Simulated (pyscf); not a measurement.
Optimised with ωB97X-D3(BJ)/def2-SVP in PySCF.

H₂N–SiH₂–OH + gallane (GaH₃) → HO–SiH₂–NH–GaH₂ + hydrogen (H₂)
Surface: singlet. Broken: H–N, Ga–H. Formed: Ga–N, H–H. Give ΔE‡ and ΔE from ωB97M-D3(BJ)/def2-TZVP, relative to the separated reactants.

ΔE‡ = 15.4 kcal/mol, ΔE = -5.7 kcal/mol. Zero-point energy shifts the barrier by 0.0 kcal/mol. It is a four-centre exchange, with an imaginary mode of 1433i cm⁻¹. On the reactant side the descent ends in an adduct with a Ga–N contact, 24.8 kcal/mol under the separated species and 36.7 kcal/mol under the saddle at ωB97X-D3(BJ)/def2-TZVP. What is counted as formed (Ga–N) is already present as a longer contact in the reactant adduct; forming that adduct is a step of its own. At the saddle there is also a short Ga–H contact that neither side keeps. At ωB97X-D3(BJ)/def2-TZVP the barrier from the zero used here is 11.9 kcal/mol. HO–SiH₂–NH–GaH₂ is closed into a four-membered ring by a dative Ga–O contact. One saddle was located; it need not be the lowest between these sides. Elements up to Kr have no core potential and no relativistic terms here.
